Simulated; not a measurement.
## Lattice constants (Å) in related cells

A. TaRu (CsCl type, Pm-3m)
B. TaRu (P4/mmm)

Computed with an electronic-structure code (plane waves, PAW), the program's default PAW set. Each column's cells are at rest at that level. The structures are the rest points that the relaxations reached, not proven lowest. Distinct lengths of the conventional cell; for sheets those of the run's cell.

```tsv
cell	PBE	r2SCAN (own geometry)
A	3.175	3.156
B	3.057, 3.423	3.044, 3.395
```

With PBE the first length of A exceeds that of B by 0.118 Å. With r2SCAN (own geometry) the first length of A exceeds that of B by 0.112 Å.

The program is a first-principles code.
